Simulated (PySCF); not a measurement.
## 1-chloropropane: adiabatic energies of losing or gaining an electron at several levels

Structure: `CCCCl` (C3H7Cl).

All levels share the PBE0-D3(BJ)/ma-def2-SVP structures and the GFN2-xTB thermal terms; only the single-point energies (PySCF) change. Values are adiabatic energies of losing or gaining an electron (0 K, eV).

Measured (NIST Chemistry WebBook): adiabatic ionisation energy 10.80 eV.

```tsv
level	ionisation energy to the radical cation
BP86-D3(BJ)/ma-def2-TZVP	10.10
PBE0-D3(BJ)/def2-SVP	10.37
PBE0-D3(BJ)/def2-TZVPD	10.40
PBE0-D3(BJ)/ma-def2-TZVP	10.41
PBE0-D3(BJ)/def2-SVPD	10.45
PBE0-D3(BJ)/aug-pcseg-1	10.46
PBE0-D3(BJ)/6-31+G*	10.50
PBE0-D3(BJ)/ma-def2-SVP	10.50
PBE0-D3(BJ)/6-31G	10.61
```

The spread: 0.51 eV, from 10.10 to 10.61.

Caveats: spin-orbit coupling is left out of the energies, which matters for open shells on the heavier atoms.

---

**Level of theory and adiabatic energies of losing or gaining an electron: `c1cc[o+]cc1` ([C5H5O]+)**

All levels share the PBE0-D3(BJ)/def2-SVP structures and the PBE0-D3(BJ)/def2-SVP thermal terms; only the single-point energies (PySCF) change. Values are adiabatic energies of losing or gaining an electron (0 K, eV).

| level | recombination energy to the radical | time |
| --- | --- | --- |
| PBE0-D3(BJ)/cc-pVTZ | 6.21 | 65 s |
| PBE0-D3(BJ)/6-31G | 6.23 | 9.6 s |
| PBE0-D3(BJ)/def2-SVP | 6.24 | 18 s |
| PBE0-D3(BJ)/def2-SV(P) | 6.24 | 15 s |
| PBE0-D3(BJ)/ma-def2-TZVP | 6.25 | – |
| PBE0-D3(BJ)/pcseg-1 | 6.34 | 18 s |

Times are wall times for all single points of a level on 1 thread of Arm Neoverse V1, a shared host; the dash marks the run that also made the structures.

The spread: 0.13 eV, from 6.21 to 6.34.
